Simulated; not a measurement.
# SiH4O (built from SMILES O[SiH3]): a barrier at many levels of theory

How high is the barrier of this step (O2–H3 formed, Si1–O2 loosened, Si1–H3 broken), and how far do cheaper methods land from CCSD(T)?

Program: an electronic-structure code, Gaussian basis. Level of theory: single points in def2-TZVPP on PBE0-D4/def2-TZVP structures. These are calculated values, not measurements.

Levels: SPW92, PBE-D4, BLYP-D4, r2SCAN-D4, B97M-V, PBE0-D4, B3LYP-D4, r2SCAN0-D4, BHLYP-D4, CAM-B3LYP-D4, wB97X-V, wB97M-V, B2PLYP, PBE-QIDH, RPA on PBE, Hartree-Fock, MP2, CCSD, CCSD(T). The reference is CCSD(T) at the basis limit, from triple and quadruple zeta. Zero-point energies come from PBE0-D4 vibrations.

Correlated methods freeze the cores. B3LYP uses VWN-RPA correlation. B2PLYP carries no dispersion term here.

42 further runs of the same task are left out: 42 set aside as unsound or not needed.

**1. Start, saddle and end, as given**

Charge 0, multiplicity 1. The folders r, ts and p hold the start, the saddle and the end; their coordinates stand in the first inputs.

```csv
pair,r (Å),ts (Å),p (Å)
O2–H3,2.597,1.257,0.963
Si1–O2,1.648,1.898,2.059
Si1–H3,1.489,1.629,2.556
```

**2. SPW92/def2-TZVPP**

r/in.yaml

```yaml
crystal:
  periodic: [false, false, false]
  atoms:
    - {symbol: Si, position_ang: [-0.385935, 0.068238, -0.052455]}
    - {symbol: O, position_ang: [1.250198, 0.225533, -0.169264]}
    - {symbol: H, position_ang: [-0.848952, -1.252029, -0.561868]}
    - {symbol: H, position_ang: [-0.852147, 0.204291, 1.355057]}
    - {symbol: H, position_ang: [-0.958367, 1.154919, -0.879033]}
    - {symbol: H, position_ang: [1.795203, -0.400953, 0.307562]}
basis:
  gaussian: {orbitals: def2-TZVPP}
hamiltonian: {xc: lda}
```

ts/in.yaml

```yaml
crystal:
  periodic: [false, false, false]
  atoms:
    - {symbol: Si, position_ang: [-0.817010, 0.079251, -0.042367]}
    - {symbol: O, position_ang: [1.006934, -0.282879, -0.423163]}
    - {symbol: H, position_ang: [0.107831, -1.144828, -0.590530]}
    - {symbol: H, position_ang: [-0.780110, 0.445307, 1.411397]}
    - {symbol: H, position_ang: [-1.040590, 1.393153, -0.722368]}
    - {symbol: H, position_ang: [1.522945, -0.490005, 0.367032]}
basis:
  gaussian: {orbitals: def2-TZVPP}
hamiltonian: {xc: lda}
```

p/in.yaml

```yaml
crystal:
  periodic: [false, false, false]
  atoms:
    - {symbol: Si, position_ang: [-1.220344, 0.167742, -0.074509]}
    - {symbol: O, position_ang: [0.677063, -0.503383, -0.508942]}
    - {symbol: H, position_ang: [0.722262, -1.459876, -0.408262]}
    - {symbol: H, position_ang: [-0.768805, 0.351456, 1.377785]}
    - {symbol: H, position_ang: [-0.736296, 1.555669, -0.471592]}
    - {symbol: H, position_ang: [1.326121, -0.111608, 0.085520]}
basis:
  gaussian: {orbitals: def2-TZVPP}
hamiltonian: {xc: lda}
```

The same command starts each run, in its folder.

On the command line:

```bash
dft run in.yaml --threads 2 --pin off --events-out ev --progress --plain --max-ram 4352MiB
```

The runs that follow: PBE-D4/def2-TZVPP; BLYP-D4/def2-TZVPP; r2SCAN-D4/def2-TZVPP; B97M-V/def2-TZVPP; PBE0-D4/def2-TZVPP; B3LYP-D4/def2-TZVPP; r2SCAN0-D4/def2-TZVPP; BHLYP-D4/def2-TZVPP; CAM-B3LYP-D4/def2-TZVPP; wB97X-V/def2-TZVPP; wB97M-V/def2-TZVPP; B2PLYP/def2-TZVPP; PBE-QIDH/def2-TZVPP; RPA on PBE/def2-TZVPP; CCSD(T)/def2-TZVPP; MP2/def2-QZVPP; Vibrations of the start structure; Vibrations of the end structure.

**Question.** What will these runs give? Wanted: barrier, CCSD(T)/CBS; reverse barrier, CCSD(T)/CBS; step energy, CCSD(T)/CBS; barrier with zero-point energy; step energy with zero-point energy; imaginary mode at the saddle; largest T1 diagnostic.

The runs gave:

```
                          quantity          value
              barrier, CCSD(T)/CBS   346.7 kJ/mol
      reverse barrier, CCSD(T)/CBS    97.1 kJ/mol
          step energy, CCSD(T)/CBS  +249.6 kJ/mol
    barrier with zero-point energy   336.7 kJ/mol
step energy with zero-point energy  +252.9 kJ/mol
      imaginary mode at the saddle     1525i cm⁻¹
             largest T1 diagnostic          0.015
```

The functionals run from CAM-B3LYP-D4, off by 0.0 kJ/mol, to SPW92, off by -62.7 kJ/mol, against CCSD(T)/CBS. By rung, the mean size of the error is: LDA 62.7, GGA 44.2, meta-GGA 18.9, hybrid 14.1, range-separated hybrid 3.4, double hybrid 4.5 kJ/mol. PBE-D4 gives a barrier 50.8 kJ/mol too low, outside chemical accuracy (1 kcal/mol, 4.2 kJ/mol). Every functional without exact exchange puts the barrier too low, the usual mark of self-interaction error, which favours the spread-out density of a saddle. The barrier rises with the share of exact exchange, from BLYP-D4 through B3LYP-D4 to BHLYP-D4 (-37.6, -12.6, +23.8 kJ/mol). Hartree-Fock, with no correlation, is off by +76.5 kJ/mol. Zero-point motion lowers the barrier by 10.1 kJ/mol. The restricted Hartree–Fock reference is unstable towards an unrestricted one at one or more of these structures.

Run times: 98 of the runs behind this (inputs of 3 to 6 atoms) needed 0.25 to 24 s of wall time each (median 1.1 s), on 2 threads of Arm Neoverse V1. Of these: PBE-D4/def2-TZVPP (5 runs, 3 to 6 atoms), 0.25 to 0.9 s each; B3LYP-D4/def2-TZVPP (5 runs, 3 to 6 atoms), 0.25 to 1.2 s each; PBE0-D4/def2-TZVP relaxation (2 runs, 3 atoms), 1.1 to 1.4 s each; wB97X-V/def2-TZVPP (5 runs, 3 to 6 atoms), 0.7 to 3.5 s each; MP2/def2-QZVPP (3 runs, 6 atoms), 4.3 to 6 s each; PBE0-D4/def2-TZVP vibrational analysis (5 runs, 3 to 6 atoms), 1.1 to 24 s each. Each time covers all that its run computed. The hosts were shared, so the times are rough. The program was a development build.
